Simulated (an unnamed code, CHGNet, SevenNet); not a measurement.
# Chalcopyrite AgAlS₂: properties by level of theory

```
level (code)   equilibrium lattice constant a (Å)  c axis length (Å)
-------------  ----------------------------------  -----------------
CHGNet 0.3.0                                    ?                  ?
SevenNet-l3i5                               5.748             10.520
LDA (unnamed code)                                5.553             10.408
```

What belongs in the gaps?


- CHGNet 0.3.0, equilibrium lattice constant a (Å): 5.788
- CHGNet 0.3.0, c axis length (Å): 10.350

The unnamed code's density-functional and Hartree–Fock values are scalar-relativistic unless marked +SOC, with PAW data made under PBE.

The computed numbers hold no vibrational or temperature effects.

The unnamed code is a quantum-chemistry and plane-wave program.
